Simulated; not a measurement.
# How the work function of the (110) face of grey tin (α-Sn) moves with the method

No measured value is used here.

| level (code) | value (eV) |
|---|---|
| LDA | … |
| PBE | 4.37 |
| PBEsol | 4.46 |
| r²SCAN | 4.57 |
| HSE06 | 4.51 |

Task: What belongs in the gaps?

Result: 
- LDA, value (eV): 4.66

Computed faces are unreconstructed. HSE06: exact exchange on metals is sensitive to the k mesh and can open a false gap. HSE06: the run warned that the count of filled bands differs between k points. Values are at the level's own equilibrium cell; HSE06 at the r²SCAN cell. The program's density-functional and Hartree–Fock values are scalar-relativistic unless marked +SOC, with PAW data made under PBE.
